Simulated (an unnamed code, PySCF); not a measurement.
Species: sodium atom, Na (charge 0, doublet).

Quantity: ionisation energy (to the singlet state of charge +1; each state is the SCF solution reached for its spin), in eV. Cores are frozen in the correlated levels unless marked. UHF or UKS for open shells. Spin-orbit coupling is left out. Non-relativistic. CBS marks a two-point X^-3 extrapolation of the correlation energy; Hartree-Fock from the larger set. The bracket is a focal-point correction in the basis named.

```json
[
 {"level": "HF/def2-SVPD", "program": "unnamed code", "ionisation energy (eV)": "4.88"},
 {"level": "HF/def2-QZVPPD", "program": "unnamed code", "ionisation energy (eV)": "4.95"},
 {"level": "PBE/def2-TZVPD", "program": "unnamed code", "ionisation energy (eV)": "5.34"},
 {"level": "r2SCAN/def2-TZVPD", "program": "unnamed code", "ionisation energy (eV)": "5.13"},
 {"level": "B3LYP/def2-TZVPD", "program": "unnamed code", "ionisation energy (eV)": "5.41"},
 {"level": "PBE0/def2-TZVPD", "program": "unnamed code", "ionisation energy (eV)": "5.28"},
 {"level": "BHLYP/def2-TZVPD", "program": "unnamed code", "ionisation energy (eV)": "5.26"},
 {"level": "CAM-B3LYP/def2-TZVPD", "program": "unnamed code", "ionisation energy (eV)": "5.37"},
 {"level": "wB97M-V/def2-TZVPD", "program": "unnamed code", "ionisation energy (eV)": "5.13"},
 {"level": "MP2/def2-SVPD", "program": "unnamed code", "ionisation energy (eV)": "4.88"},
 {"level": "MP2/def2-TZVPPD", "program": "unnamed code", "ionisation energy (eV)": "4.94"},
 {"level": "MP2/CBS(def2-TZVPPD,def2-QZVPPD)", "program": "unnamed code", "ionisation energy (eV)": "4.95"},
 {"level": "SCS-MP2/def2-SVPD", "program": "unnamed code", "ionisation energy (eV)": "4.88"},
 {"level": "SCS-MP2/def2-TZVPPD", "program": "unnamed code", "ionisation energy (eV)": "4.94"},
 {"level": "SCS-MP2/def2-QZVPPD", "program": "unnamed code", "ionisation energy (eV)": "4.95"},
 {"level": "CCSD/def2-TZVPPD", "program": "unnamed code", "ionisation energy (eV)": "4.94"},
 {"level": "CCSD(T)/def2-TZVPPD", "program": "unnamed code", "ionisation energy (eV)": "4.94"},
 {"level": "CCSD(T)/def2-QZVPPD", "program": "unnamed code", "ionisation energy (eV)": "4.95"},
 {"level": "RI-MP2/CBS(def2-TZVPPD,def2-QZVPPD)+[CCSD(T)-MP2]/def2-SVPD", "program": "unnamed code", "ionisation energy (eV)": "4.95"},
 {"level": "RI-MP2/CBS(def2-TZVPPD,def2-QZVPPD)+[CCSD(T)-MP2]/def2-QZVPPD", "program": "unnamed code", "ionisation energy (eV)": "4.95"}
]
```

For comparison, minus the highest occupied orbital energy (PySCF): 3.19 eV at TPSSh/def2-TZVPD, 3.05 eV at PBE/def2-TZVPD, 2.93 eV at M06-L/def2-TZVPD.

The unnamed code is a first-principles code.
